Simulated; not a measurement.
C2H2S2 can be A, `C#CSS`, or B, `S=C1CS1`.

Computed with an electronic-structure code on PBE0-D4/def2-TZVP structures; ΔE is electronic, products minus reactants. CCSD(T)/CBS is the MP2 limit (def2-TZVPP, def2-QZVPP) plus CCSD(T) − MP2 in def2-TZVPP, frozen cores. Functionals use def2-TZVPP. B3LYP here is the variant with VWN-RPA as its local correlation; programs differ in this. One conformer a species, not always the lowest.

A:

```xyz
6

C     0.1054    1.2572    1.2817
C    -0.1858    0.2090    0.7631
S    -0.6755   -1.2597    0.1199
S     0.5630   -1.5272   -1.4978
H     0.3710    2.1819    1.7372
H    -0.1780   -0.8611   -2.4042
```

B:

Z-matrix (Å, degrees):
```
C
C 1 1.457
S 1 1.835 2 61.7
H 1 1.086 2 118.4 3 -105.8
H 1 1.086 2 118.4 3 105.8
S 2 1.594 1 145.7 3 180.0
```

**Question.** Which isomer does CCSD(T)/CBS put lower? Give the gap. (An estimate is asked.)

**Answer.** Computed: B, by 15.9 kcal/mol.

**Question.** Give E(B) − E(A) in kcal/mol with B3LYP-D4, LDA (SPW92), PBE0-D4, B2PLYP, BLYP-D4, CCSD/def2-TZVPP, r2SCAN-D4. (An estimate is asked.)

**Answer.** The calculation gave: B3LYP-D4 -16.3, LDA (SPW92) -24.5, PBE0-D4 -21.0, B2PLYP -16.7, BLYP-D4 -16.7, CCSD/def2-TZVPP -15.3, r2SCAN-D4 -21.5. None reverses the order clearly.

**Question.** Does the order hold for the free energy at 298.15 K (harmonic terms from PBE0-D4)? (Best estimate.)

**Answer.** The program gave: Yes: G(B) − G(A) = -12.4 kcal/mol, for one conformer each.

Largest T1 diagnostic: 0.017.

From r2SCAN to r2SCAN0 (25 % exact exchange), in def2-TZVPP and without D4, E(B) − E(A) moves by +0.9 kcal/mol. In def2-TZVPP, CCSD(T) changes the Hartree–Fock value by −8.2 kcal/mol (the triples alone add −2.0 kcal/mol) and MP2 changes it by −10.0 kcal/mol.

Wall-clock times of runs on species here (6 atoms): BLYP-D4/def2-TZVPP single point (2 runs), 1.8 to 2.9 s each; PBE0-D4/def2-TZVPP single point (2 runs), 2.4 to 3.9 s each; r2SCAN-D4/def2-TZVPP single point (2 runs), 4.3 to 7.5 s each; MP2/def2-QZVPP single point (2 runs), 14 to 19 s each; CCSD(T)/def2-TZVPP single point (2 runs), 31 to 54 s each; PBE0-D4/def2-TZVP vibrational analysis (2 runs), 63 s to 1.9 min each. They ran on 2 threads of Arm Neoverse N1 or Arm Neoverse V2. The hosts were shared with other jobs. The program was a development build.
